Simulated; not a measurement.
We consider 1T (CdI2-type) ZrTe2, described by r²SCAN+rVV10 (PAW).

Run with plane-wave cutoff 560 eV, 18×18×8 k mesh (along the axes of the cell as run), Fermi–Dirac smearing 0.05 eV, scalar-relativistic PAW data made under PBE.

Cell (relaxed at this level):

ZrTe$_{2}$ is taken in the trigonal space group P-3m1 (No. 164), the CdI2 type structure, Pearson symbol hP3. Cell: a = b = 3.9907 Å, c = 6.7180 Å, α = β = 90.00°, γ = 120.00°. Zr on 1a sees 6 Te at 2.905 Å (octahedral). Te on 2d is surrounded by 3 Zr at 2.905 Å (trigonal pyramidal). (Neighbours: up to the widest gap in distance over summed covalent radii, below 1.35, at either atom; cation-cation and far metal-metal contacts left out.)

### Question
Predict the bulk modulus B0.

### Answer

- bulk modulus B0: 24.8 GPa

The run finds no gap.

Note: the relaxation could not lower the start's symmetry, so the cell can be a saddle point above a distorted one; the bulk modulus comes from volumes at which shape and atoms were relaxed.

Spin–orbit coupling is not included; it can open a gap where bands touch, and shift volumes and moduli.

The computed numbers hold no vibrational or temperature effects.

Computing time: about 40 core-minutes (a rough figure).
